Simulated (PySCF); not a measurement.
The vertical singlet excitations below were computed for one of the candidates. The calculation used TDDFT PBE0/def2-SVPD, vertical, gas phase, core orbitals frozen in the response (PySCF 2.14.0, density-fitted response routines). Geometries: GFN2-xTB, one conformer each.

```json
{"state": "S1", "λ (nm)": "263.3", "f": "0.0004"}
{"state": "S2", "λ (nm)": "218.5", "f": "0.726"}
{"state": "S3", "λ (nm)": "187.9", "f": "0.0017"}
{"state": "S4", "λ (nm)": "181.7", "f": "0.0003"}
{"state": "S5", "λ (nm)": "176.2", "f": "0.0013"}
{"state": "S6", "λ (nm)": "174.9", "f": "0.0002"}
```

Orbital energies (eV): HOMO-3 -10.08, HOMO-2 -10.05, HOMO-1 -7.25, HOMO -6.63, LUMO -0.69, LUMO+1 1.07, LUMO+2 1.20.

Question: Which candidate is it? All have the formula C5H9N.
A. `CC=C=CCN`
B. `C(=C)CN1CC1`
C. `C/C=C/N=C/C`
D. `C=CC/C=N/C`

Answer: C. Its S1, at 4.71 eV, is the lowest among the candidates; the nearest of the others has S1 at 4.99 eV. S1 is HOMO-1→LUMO (99%). Löwdin shares by element: HOMO carbon 66% or more, nitrogen 13% (atoms not listed hold the other 21%); LUMO carbon 58% or more, nitrogen 19% (atoms not listed hold the other 23%). At the same level the other candidates give, for their lowest levels:
- `CC=C=CCN`: 221 nm (f 0.012); 214 nm (f 0.002); 195 nm (f 0.006); 188 nm (f 0.187); 184 nm (f 0.162); T1 4.52 eV; HOMO -6.67, LUMO 0.27 eV
- `C=CC/C=N/C`: 249 nm (f 0.004); 193 nm (f 0.180); 186 nm (f 0.020); 176 nm (f 0.078); 172 nm (f 0.088); T1 4.19 eV; HOMO -7.12, LUMO -0.40 eV
- `C=CCN1CC1`: 210 nm (f 0.004); 185 nm (f 0.025); 174 nm (f 0.006); 170 nm (f 0.007); 168 nm (f 0.068); T1 4.49 eV; HOMO -6.82, LUMO 0.27 eV

Shape of the structure used: `[CH3:1]/[CH:2]=[CH:3]/[N:4]=[CH:5]/[CH3:6]`: C2–C3–N4–C5 180°.
Triplets come from the Tamm–Dancoff approximation.

Cost: 4 timed runs behind this (TDDFT PBE0/def2-SVPD; inputs of 15 atoms) took 20 to 26 s of wall time each, on one thread of Arm Neoverse V1 or Arm Neoverse V2 (where recorded). Some hosts were shared with other jobs, which can slow a run.
